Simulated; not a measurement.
## Reading a saddle point

A first-order saddle point of CH₅Al, singlet, PBE0-D4/def2-TZVP, with one imaginary mode of 852i cm⁻¹:

Al1  (-0.787, 0.310, -0.546)
H2  (-1.159, -0.651, 0.911)
C3  (0.967, -0.123, -0.215)
H4  (-0.296, -0.312, 1.009)
H5  (-1.779, 1.527, -0.706)
H6  (1.185, -1.155, 0.067)
H7  (1.870, 0.405, -0.519)
(Å)

Program: an electronic-structure code. Basis: def2-TZVPP and def2-QZVPP. Cores are frozen in the correlated methods. Extrapolation: Hartree–Fock as exp(−7.88 √X), correlation as X^−2.97.

(1) Which contacts change along the imaginary mode, and what lies on either side? (Judge from chemistry; the calculation decides.)

(2) Which side is lower, and how far does the saddle lie above each? (Judge from chemistry; the value comes from the calculation.)

T1 diagnostic: at most 0.018. The restricted Hartree–Fock reference is unstable towards an unrestricted one at one or more of these structures.

Answers

(1) By the calculation: The step is CH₅Al ([CH3][AlH2]) → CH₃Al ([CH2][AlH]) + H₂, with the molecules in contact on both sides. Shortening one way: H2–H4; lengthening the same way: Al1–H2, C3–H4.
```json
{"pair": "H2–H4", "one side (Å)": "3.41", "saddle (Å)": "0.93", "other side (Å)": "0.77"}
{"pair": "Al1–H2", "one side (Å)": "1.59", "saddle (Å)": "1.78", "other side (Å)": "2.07"}
{"pair": "C3–H4", "one side (Å)": "1.10", "saddle (Å)": "1.77", "other side (Å)": "2.81"}
```

(2) By the calculation: The side with Al1–H2, C3–H4 short is lower by 268.3 kJ/mol; the saddle lies 298.7 kJ/mol above it and 30.4 kJ/mol above the other (CCSD(T) at an estimated basis limit (MP2 extrapolated from triple and quadruple zeta, plus CCSD(T) − MP2 in triple zeta); electronic energies).

Labels in which every atom is bracketed show which atoms are joined, not bond orders.

For scale, one of the runs: CCSD(T)/def2-TZVPP, 143 basis functions, launched by `dft run in.yaml --threads 2 --pin off --events-out ev --progress --plain --max-ram 4352MiB`. Time: 7 s of wall clock on 2 CPU threads of an Arm Neoverse V1; the host was shared. Peak host memory: 0.78 GiB.
